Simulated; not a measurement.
**Nudged elastic band run: CH₃N₂**

Input:

```yaml
crystal:
  periodic: [false, false, false]
  atoms:
    - { symbol: H, position_ang: [0.572812, -1.080755, -0.511007] }
    - { symbol: "N", position_ang: [0.227133, -1.029044, 0.44326] }
    - { symbol: C, position_ang: [-0.268891, 1.196794, -0.499856] }
    - { symbol: "N", position_ang: [-0.489298, 2.242381, -0.985426] }
    - { symbol: H, position_ang: [0.741124, -0.384346, 1.037406] }
    - { symbol: H, position_ang: [-0.783079, -0.945131, 0.515723] }
magnetization:
  spin_polarized: true
  initial_magnetization: 1
basis:
  gaussian: { orbitals: def2-TZVP }
hamiltonian:
  xc: pbe
neb:
  order_check: false
  images: 7
  f_tol: 0.05
  max_iterations: 60
  final_atoms:
    - { symbol: H, position_ang: [-0.0753944, 0.57457138, -0.39812152] }
    - { symbol: "N", position_ang: [0.16892362, -1.15829536, 0.75280499] }
    - { symbol: C, position_ang: [-0.21159708, 1.48705197, -0.98206769] }
    - { symbol: "N", position_ang: [-0.35841624, 2.45840576, -1.59835367] }
    - { symbol: H, position_ang: [0.96661608, -1.41270384, 1.36214906] }
    - { symbol: H, position_ang: [-0.49033097, -1.94913092, 0.86368883] }
  initial_path:
    images:
      - { positions_ang: [[0.572812, -1.080755, -0.511007], [0.227133, -1.029044, 0.44326], [-0.268891, 1.196794, -0.499856], [-0.489298, 2.242381, -0.985426], [0.741124, -0.384346, 1.037406], [-0.783079, -0.945131, 0.515723]] }
      - { positions_ang: [[0.45803526, -0.82070802, -0.45991296], [0.24290058, -1.06166145, 0.43399332], [-0.24238163, 1.20310821, -0.58123274], [-0.47088421, 2.24668139, -1.0438164], [0.76013779, -0.5049163, 1.08407788], [-0.74800679, -1.06260483, 0.56699089]] }
      - { positions_ang: [[0.34325851, -0.56066104, -0.40881891], [0.25866817, -1.09427891, 0.42472664], [-0.21587226, 1.20942242, -0.66260947], [-0.45247043, 2.25098178, -1.1022068], [0.77915159, -0.6254866, 1.13074977], [-0.71293458, -1.18007865, 0.61825877]] }
      - { positions_ang: [[0.22848177, -0.30061406, -0.35772487], [0.27443575, -1.12689636, 0.41545996], [-0.18936289, 1.21573663, -0.74398621], [-0.43405664, 2.25528217, -1.1605972], [0.79816538, -0.7460569, 1.17742165], [-0.67786237, -1.29755248, 0.66952666]] }
      - { positions_ang: [[0.11370503, -0.04056708, -0.30663082], [0.29020334, -1.15951382, 0.40619328], [-0.16285353, 1.22205084, -0.82536294], [-0.41564286, 2.25958256, -1.2189876], [0.81717918, -0.8666272, 1.22409353], [-0.64279016, -1.4150263, 0.72079455]] }
      - { positions_ang: [[0.06643017, 0.11321754, -0.3295035], [0.25988341, -1.1592092, 0.49284621], [-0.17503941, 1.28830112, -0.86453913], [-0.4013362, 2.30928836, -1.31382912], [0.8545384, -1.00314636, 1.25860742], [-0.60467537, -1.54855246, 0.75651812]] }
      - { positions_ang: [[0.01915531, 0.26700215, -0.35237617], [0.22956348, -1.15890459, 0.57949913], [-0.1872253, 1.3545514, -0.90371531], [-0.38702955, 2.35899416, -1.40867064], [0.89189763, -1.13966552, 1.2931213], [-0.56656057, -1.68207861, 0.79224169]] }
      - { positions_ang: [[-0.02811955, 0.42078677, -0.37524884], [0.19924355, -1.15859997, 0.66615206], [-0.19941119, 1.42080169, -0.9428915], [-0.37272289, 2.40869996, -1.50351216], [0.92925685, -1.27618468, 1.32763518], [-0.52844577, -1.81560477, 0.82796526]] }
      - { positions_ang: [[-0.0753944, 0.57457138, -0.39812152], [0.16892362, -1.15829536, 0.75280499], [-0.21159708, 1.48705197, -0.98206769], [-0.35841624, 2.45840576, -1.59835367], [0.96661608, -1.41270384, 1.36214906], [-0.49033097, -1.94913092, 0.86368883]] }
```

Run as:

```bash
$ dft run input.yaml --threads 4 --pin off --max-ram 5120MiB --backend cpu --events-out ev --progress --plain --runs-dir out
```

Output, in part (warnings, iteration lines, the closing report on the highest movable image, with atoms numbered from 0):

```
NEB end point (image 0): max|allowed force component| = 1.246e-2 eV/Å (the criterion of neb.relax_end_points is 1.000e-2)
NEB end point (image 8): max|allowed force component| = 1.167e-2 eV/Å (the criterion of neb.relax_end_points is 1.000e-2)
NEB iter   1: max|band force component| = 4.866e0 eV/Å  barrier→ = 0.4031 eV  barrier← = 0.5940 eV  Δτ_max = 0.0906 Å  (407 SCF iters)
NEB iter   2: max|band force component| = 1.177e0 eV/Å  barrier→ = 0.1657 eV  barrier← = 0.3567 eV  Δτ_max = 0.1944 Å  (253 SCF iters)
NEB iter   3: max|band force component| = 9.234e-1 eV/Å  barrier→ = 0.1557 eV  barrier← = 0.3466 eV  Δτ_max = 0.1421 Å  (264 SCF iters)
NEB iter   4: max|band force component| = 7.850e-1 eV/Å  barrier→ = 0.1505 eV  barrier← = 0.3414 eV  Δτ_max = 0.0649 Å  (254 SCF iters)
NEB iter   5: max|band force component| = 4.789e-1 eV/Å  barrier→ = 0.1514 eV  barrier← = 0.3424 eV  CI = image 3  Δτ_max = 0.1370 Å  (248 SCF iters)
NEB iter   6: max|band force component| = 5.059e-1 eV/Å  barrier→ = 0.1724 eV  barrier← = 0.3634 eV  CI = image 3  Δτ_max = 0.0607 Å  (252 SCF iters)
NEB iter   7: max|band force component| = 2.248e-1 eV/Å  barrier→ = 0.1781 eV  barrier← = 0.3690 eV  CI = image 3  Δτ_max = 0.0473 Å  (252 SCF iters)
NEB iter   8: max|band force component| = 1.749e-1 eV/Å  barrier→ = 0.1786 eV  barrier← = 0.3695 eV  CI = image 3  Δτ_max = 0.0236 Å  (253 SCF iters)
NEB iter   9: max|band force component| = 7.436e-2 eV/Å  barrier→ = 0.1789 eV  barrier← = 0.3698 eV  CI = image 3  Δτ_max = 0.0127 Å  (256 SCF iters)
NEB iter  10: max|band force component| = 2.898e-2 eV/Å  barrier→ = 0.1788 eV  barrier← = 0.3697 eV  CI = image 3  Δτ_max = 0.0000 Å  (613 SCF iters)
Total energy: -4059.18322135 eV, -149.1722319715 hartree
Atom 0 at     0.208559    -0.183722    -0.405033 Å, force     0.007630    -0.006943    -0.012505 eV/Å
Atom 1 at     0.270928    -1.085280     0.376826 Å, force    -0.000611    -0.000138     0.004262 eV/Å
Atom 2 at    -0.137483     1.108179    -0.784618 Å, force    -0.004332    -0.021052     0.025451 eV/Å
Atom 3 at    -0.440858     2.196051    -1.085385 Å, force    -0.003068     0.031642    -0.019237 eV/Å
Atom 4 at     0.786288    -0.746913     1.202517 Å, force     0.001448    -0.001259     0.001543 eV/Å
Atom 5 at    -0.687633    -1.288415     0.695792 Å, force    -0.001067    -0.002250     0.000486 eV/Å
Dipole moment:     0.057856    -0.700132     0.586724 e Å
```

It converged. A vibrational analysis at the climbing image gives one clearly imaginary mode, 913i cm⁻¹: a first-order saddle point.

Final band (atoms are numbered from 1 in the order of the input):

```tsv
image	path coordinate (Å)	energy (eV)	H1–N2 (Å)	H1–C3 (Å)
0	0.00	0.000	1.02	2.43
1	0.41	0.038	1.02	2.13
2	0.82	0.109	1.04	1.81
3	1.23	0.179	1.19	1.39
4	1.61	-0.015	1.64	1.13
5	1.99	-0.104	1.88	1.10
6	2.36	-0.149	2.00	1.09
7	2.74	-0.178	2.06	1.09
8	3.11	-0.191	2.09	1.09
```

Time of the run: 92 s on 4 threads of Arm Neoverse N1, with other jobs on the host, peak memory 0.18 GiB.
